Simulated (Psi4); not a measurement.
# B3LYP/cc-pVTZ (density fitting, sweep point 3) run of O3 (SMILES O=[O+][O-])

Wanted: the energy of O3. 

Program for the calculation: Psi4 1.11.

## (1) The system as given

The species is O3 (3 atoms), meant as a singlet with charge 0. SMILES: `O=[O+][O-]`. The shape is that of a PBE0-D4/def2-TZVP optimisation.

Bond lengths: O1–O2 1.238 Å, O2–O3 1.238 Å. Angles: O1–O2–O3 118.4°.

## (2) A single-point energy at B3LYP/cc-pVTZ (density fitting, sweep point 3)

Input file o3.py:

```python
import psi4

psi4.set_memory(1600000000)
psi4.set_num_threads(1)
psi4.set_output_file('output.dat', False)

molecule = psi4.geometry("""
O      0.848700    -0.535900     0.409500
O     -0.228900    -0.317600    -0.159400
O     -0.619800     0.853500    -0.250100
symmetry c1
""")

psi4.set_options({
    'basis': 'cc-pVTZ',
    'scf_type': 'df',
    'scf_initial_accelerator': 'none',
})

result, w = psi4.energy('b3lyp', return_wfn=True)
print('E =', round(result, 9))
```

Launch:

```bash
$ python o3.py
```

output.dat:

```text
[...]
  Running in c1 symmetry.
[...]
  Nuclear repulsion =   70.641648328371076
[...]
  Multiplicity = 1
[...]
  Nalpha       = 12
  Nbeta        = 12
[...]
    Number of basis functions: 90
[...]
   @DF-RKS iter   1:  -225.36147096310566   -7.51133e-02   7.41648e-03 DIIS
[...]
   @DF-RKS iter   9:  -225.49834122784242   -2.73548e-09   1.72770e-07 DIIS
[...]
    Orbital Energies [Eh]
    ---------------------
    Doubly Occupied:
       1A    -19.436269     2A    -19.246946     3A    -19.246932
       4A     -1.394833     5A     -1.118419     6A     -0.778932
       7A     -0.619205     8A     -0.606228     9A     -0.599392
      10A     -0.370881    11A     -0.353245    12A     -0.340184
[...]
  @DF-RKS Final Energy:  -225.49834122784242
   => Energetics <=
    Nuclear Repulsion Energy =             70.6416483283710761
    One-Electron Energy =                -449.2136147828450703
    Two-Electron Energy =                 173.7446347912972158
    DFT Exchange-Correlation Energy =     -20.6710095646656171
    Empirical Dispersion Energy =           0.0000000000000000
    VV10 Nonlocal Energy =                  0.0000000000000000
    Total Energy =                       -225.4983412278424169
[...]
 Multipole Moments:
 ------------------------------------------------------------------------------------
     Multipole            Electronic (a.u.)      Nuclear  (a.u.)        Total (a.u.)
 ------------------------------------------------------------------------------------
 L = 1.  Multiply by 2.5417464519 to convert [e a0] to [Debye]
 Dipole X            :         -0.1694014            0.0000000           -0.1694014
 Dipole Y            :         -0.1947891            0.0000000           -0.1947891
 Dipole Z            :          0.0000000            0.0000000            0.0000000
 Magnitude           :                                                    0.2581465
[...]
```

Standard output:

```text
E = -225.498341228
```

Wall time 2.3 s (1 thread of Intel Xeon 6975P-C (Granite Rapids), shared host); peak memory 0.35 GiB.

## (3) Outcome

At B3LYP/cc-pVTZ (density fitting, sweep point 3):

```
     quantity          value
 total energy  -225.49834 Eh
dipole moment         0.66 D
  HOMO energy       -9.26 eV
  LUMO energy       -4.98 eV
HOMO–LUMO gap        4.27 eV
```
